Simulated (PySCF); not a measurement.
Lewis adducts of In(Cl)3. Isolated molecules, 0 K electronic values unless said otherwise. One relaxed conformer stands for each flexible species; it need not be the lowest. Strings in code marks are SMILES.

The four lowest singlet excitations (Tamm–Dancoff). Computed with PBE-D3(BJ)/def2-TZVP // B3LYP-D3(BJ)/def2-SVP run with PySCF 2.14.0. Excitations are Tamm–Dancoff values on a coarser integration grid. The basis has no diffuse functions, so Rydberg states are missing or too high.

```json
[
 {"state": "S1", "energy (eV)": "4.57", "wavelength (nm)": "271", "oscillator strength": "0.000"},
 {"state": "S2", "energy (eV)": "4.71", "wavelength (nm)": "263", "oscillator strength": "0.001"},
 {"state": "S3", "energy (eV)": "4.71", "wavelength (nm)": "263", "oscillator strength": "0.001"},
 {"state": "S4", "energy (eV)": "4.79", "wavelength (nm)": "259", "oscillator strength": "0.036"}
]
```

Identify which member gives these states.
A. `CO`
B. `COC`
C. [In(Cl)3(N(CH3)3)]
D. `[Cl][In]([Cl])[Cl]`

C, [In(Cl)3(N(CH3)3)]
